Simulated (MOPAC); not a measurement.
# One shape, several levels: C3H4FNO (SMILES C=C(O)C(=N)F)

Aim: a comparison of 6 runs (AM1, MNDO, PM3, PM6-D3H4, PM6-ORG, PM7) of C3H4FNO. 

The calculation is run with MOPAC 23.2.5.

## (1) The molecule

C3H4FNO: 10 atoms, total charge 0, spin state singlet. As SMILES, `C=C(O)C(=N)F`. The coordinates come from a GFN2-xTB relaxation. This is one conformer, not always the lowest.

Bond lengths: C1–C2 1.333 Å, C2–O3 1.355 Å, C2–C4 1.469 Å, C4–N5 1.244 Å, C4–F6 1.358 Å, C1–H7 1.072 Å, C1–H8 1.076 Å, O3–H9 0.964 Å, N5–H10 1.014 Å. Some angles: C1–C2–O3 125.3°, C1–C2–C4 120.9°, O3–C2–C4 113.8°, C2–C4–N5 123.6°, C2–C4–F6 113.6°, N5–C4–F6 122.8°, C2–C1–H7 119.8°, C2–C1–H8 121.8°, C2–O3–H9 110.0°, C4–N5–H10 115.9°.

## (2) Energy and gradient at AM1 (run 1)

calc.mop

```
AM1 DISP GRADIENTS BONDS 1SCF AUX(PRECISION=6) THREADS=1
gradient of C3H4FNO

C 0.355650 1 -1.344360 1 0.208310 1
C 0.031280 1 -0.081440 1 0.484500 1
O -0.080650 1 0.444010 1 1.728310 1
C -0.241140 1 0.879830 1 -0.592480 1
N -0.204800 1 0.588440 1 -1.801090 1
F -0.538650 1 2.127090 1 -0.146170 1
H 0.419690 1 -1.666240 1 -0.811890 1
H 0.558940 1 -2.060710 1 0.985700 1
H 0.109690 1 -0.230740 1 2.390620 1
H -0.410000 1 1.344120 1 -2.445810 1
```

Command:

```bash
$ mopac calc.mop
```

calc.out:

```text
MOPAC v23.2.5
AM1 CALCULATION RESULTS
[...]
           Empirical Formula: C3 H4 N O F  =    10 atoms
      MOLECULAR POINT GROUP   :   Cs
[...]
     SCF FIELD WAS ACHIEVED
[...]
                              SUM =        -47.97369 KCAL/MOL = FINAL HEAT OF FORMATION
          TOTAL ENERGY            =      -1450.48219 EV
          ELECTRONIC ENERGY       =      -4403.91495 EV
          CORE-CORE REPULSION     =       2953.43276 EV
          COSMO AREA              =        116.13 SQUARE ANGSTROMS
          COSMO VOLUME            =        101.87 CUBIC ANGSTROMS
          GRADIENT NORM           =        156.94110          =       49.62913 PER ATOM
          IONIZATION POTENTIAL    =          9.959434 EV
          HOMO LUMO ENERGIES (EV) =         -9.959  0.064
          NO. OF FILLED LEVELS    =         17
          MOLECULAR WEIGHT        =         89.0691         POINT GROUP:  Cs
[...]
              NET ATOMIC CHARGES AND DIPOLE CONTRIBUTIONS
  ATOM NO.   TYPE          CHARGE      No. of ELECS.   s-Pop       p-Pop
    1          C          -0.267105        4.2671     1.24105     3.02606
    2          C           0.037776        3.9622     1.18756     2.77466
    3          O          -0.246456        6.2465     1.85506     4.39140
    4          C           0.197090        3.8029     1.19555     2.60736
    5          N          -0.269818        5.2698     1.70032     3.56950
    6          F          -0.137120        7.1371     1.92005     5.21707
    7          H           0.155086        0.8449     0.84491
    8          H           0.122375        0.8776     0.87763
    9          H           0.229639        0.7704     0.77036
   10          H           0.178533        0.8215     0.82147
 DIPOLE           X         Y         Z       TOTAL
 POINT-CHG.     0.447    -1.701     0.158     1.766
 HYBRID        -0.122     0.566     0.498     0.764
 SUM            0.325    -1.135     0.656     1.351
[...]
 * JOB ENDED NORMALLY *
[...]
```

Wall time 0.1 s (1 thread of Intel Xeon Platinum 8488C (Sapphire Rapids), shared host).

## (3) Energy and gradient at MNDO (run 2)

c3h4fno.mop

```
MNDO 1SCF BONDS DISP GRADIENTS AUX(PRECISION=6) THREADS=1
C3H4FNO

C 0.355650 1 -1.344360 1 0.208310 1
C 0.031280 1 -0.081440 1 0.484500 1
O -0.080650 1 0.444010 1 1.728310 1
C -0.241140 1 0.879830 1 -0.592480 1
N -0.204800 1 0.588440 1 -1.801090 1
F -0.538650 1 2.127090 1 -0.146170 1
H 0.419690 1 -1.666240 1 -0.811890 1
H 0.558940 1 -2.060710 1 0.985700 1
H 0.109690 1 -0.230740 1 2.390620 1
H -0.410000 1 1.344120 1 -2.445810 1
```

Command:

```bash
$ mopac c3h4fno.mop
```

c3h4fno.out:

```text
MOPAC v23.2.5
MNDO CALCULATION RESULTS
[...]
           Empirical Formula: C3 H4 N O F  =    10 atoms
      MOLECULAR POINT GROUP   :   Cs
[...]
     SCF FIELD WAS ACHIEVED
[...]
                              SUM =        -56.11926 KCAL/MOL = FINAL HEAT OF FORMATION
          TOTAL ENERGY            =      -1448.24989 EV
          ELECTRONIC ENERGY       =      -4408.11587 EV
          CORE-CORE REPULSION     =       2959.86598 EV
          COSMO AREA              =        116.13 SQUARE ANGSTROMS
          COSMO VOLUME            =        101.87 CUBIC ANGSTROMS
          GRADIENT NORM           =        186.73013          =       59.04925 PER ATOM
          IONIZATION POTENTIAL    =          9.971719 EV
          HOMO LUMO ENERGIES (EV) =         -9.972 -0.121
          NO. OF FILLED LEVELS    =         17
          MOLECULAR WEIGHT        =         89.0691         POINT GROUP:  Cs
[...]
              NET ATOMIC CHARGES AND DIPOLE CONTRIBUTIONS
  ATOM NO.   TYPE          CHARGE      No. of ELECS.   s-Pop       p-Pop
    1          C          -0.088833        4.0888     1.22383     2.86500
    2          C           0.037800        3.9622     1.17715     2.78505
    3          O          -0.232690        6.2327     1.81401     4.41868
    4          C           0.298217        3.7018     1.17817     2.52361
    5          N          -0.265342        5.2653     1.70784     3.55751
    6          F          -0.213472        7.2135     1.89248     5.32099
    7          H           0.081526        0.9185     0.91847
    8          H           0.051034        0.9490     0.94897
    9          H           0.194786        0.8052     0.80521
   10          H           0.136974        0.8630     0.86303
 DIPOLE           X         Y         Z       TOTAL
 POINT-CHG.     0.546    -2.097     0.215     2.178
 HYBRID        -0.068     0.349     0.394     0.530
 SUM            0.478    -1.748     0.609     1.912
[...]
 * JOB ENDED NORMALLY *
[...]
```

It took 0.16 s on 1 thread of Intel Xeon Platinum 8488C (Sapphire Rapids), shared host.

Runs 3 to 5 aren't shown in full; the table further down has their settings and results.

## (4) Energy and gradient at PM7 (run 6)

job.mop

```
PM7 1SCF DISP GRADIENTS BONDS AUX(PRECISION=9) THREADS=1
C3H4FNO, PM7

C 0.355650 1 -1.344360 1 0.208310 1
C 0.031280 1 -0.081440 1 0.484500 1
O -0.080650 1 0.444010 1 1.728310 1
C -0.241140 1 0.879830 1 -0.592480 1
N -0.204800 1 0.588440 1 -1.801090 1
F -0.538650 1 2.127090 1 -0.146170 1
H 0.419690 1 -1.666240 1 -0.811890 1
H 0.558940 1 -2.060710 1 0.985700 1
H 0.109690 1 -0.230740 1 2.390620 1
H -0.410000 1 1.344120 1 -2.445810 1
```

Command:

```bash
$ mopac job.mop
```

job.out:

```text
MOPAC v23.2.5
PM7 CALCULATION RESULTS
[...]
           Empirical Formula: C3 H4 N O F  =    10 atoms
      MOLECULAR POINT GROUP   :   Cs
[...]
     SCF FIELD WAS ACHIEVED
[...]
                              SUM =        -54.92557 KCAL/MOL = FINAL HEAT OF FORMATION
          TOTAL ENERGY            =      -1368.58932 EV
          ELECTRONIC ENERGY       =      -4299.79371 EV
          CORE-CORE REPULSION     =       2931.20439 EV
          COSMO AREA              =        116.13 SQUARE ANGSTROMS
          COSMO VOLUME            =        101.87 CUBIC ANGSTROMS
          GRADIENT NORM           =        110.13944          =       34.82915 PER ATOM
          IONIZATION POTENTIAL    =         10.241646 EV
          HOMO LUMO ENERGIES (EV) =        -10.242 -0.508
          NO. OF FILLED LEVELS    =         17
          MOLECULAR WEIGHT        =         89.0691         POINT GROUP:  Cs
[...]
              NET ATOMIC CHARGES AND DIPOLE CONTRIBUTIONS
  ATOM NO.   TYPE          CHARGE      No. of ELECS.   s-Pop       p-Pop
    1          C          -0.397351        4.3974     1.09678     3.30058
    2          C           0.206059        3.7939     1.06951     2.72443
    3          O          -0.435325        6.4353     1.83536     4.59997
    4          C           0.368936        3.6311     1.10503     2.52603
    5          N          -0.492890        5.4929     1.72287     3.77002
    6          F          -0.216694        7.2167     1.97171     5.24499
    7          H           0.194227        0.8058     0.80577
    8          H           0.161941        0.8381     0.83806
    9          H           0.325886        0.6741     0.67411
   10          H           0.285212        0.7148     0.71479
 DIPOLE           X         Y         Z       TOTAL
 POINT-CHG.     0.575    -2.168     0.235     2.256
 HYBRID        -0.264     1.102     0.489     1.234
 SUM            0.311    -1.066     0.724     1.326
[...]
 * JOB ENDED NORMALLY *
[...]
```

Run time: 0.13 s. Hardware: 1 thread of Intel Xeon Platinum 8488C (Sapphire Rapids), shared host.

## (5) The series

| run | level | heat of formation (kcal/mol) | dipole moment (D) | HOMO energy (eV) | LUMO energy (eV) | wall time |
| --- | --- | --- | --- | --- | --- | --- |
| 1 | AM1 | -47.97 | 1.35 | -9.96 | 0.06 | 0.1 s |
| 2 | MNDO | -56.12 | 1.91 | -9.97 | -0.12 | 0.16 s |
| 3 | PM3 | -51.25 | 1.20 | -9.92 | -0.11 | 0.1 s |
| 4 | PM6-D3H4 | -50.77 | 1.20 | -10.13 | -0.44 | 0.16 s |
| 5 | PM6-ORG | -55.20 | 1.67 | -10.12 | -0.17 | 0.14 s |
| 6 | PM7 | -54.93 | 1.33 | -10.24 | -0.51 | 0.13 s |

## (6) Results

| quantity | value |
| --- | --- |
| run 6: total energy | -50.29473 Eh |
| run 6: dipole moment | 1.33 D |
| run 6: HOMO energy | -10.24 eV |
| run 6: LUMO energy | -0.51 eV |
| run 6: HOMO–LUMO gap | 9.73 eV |
| run 6: dispersion energy | -2.25 kJ/mol |
| run 6: heat of formation at this unrelaxed shape | -54.9 kcal/mol |
| run 6: largest force on an atom | 3.528 eV/Å |

The dipole moment runs from 1.20 D (PM6-D3H4) to 1.91 D (MNDO). The HOMO–LUMO gap runs from 9.69 eV (PM6-D3H4) to 10.02 eV (AM1). All runs together took 0.79 s, the longest 0.16 s.
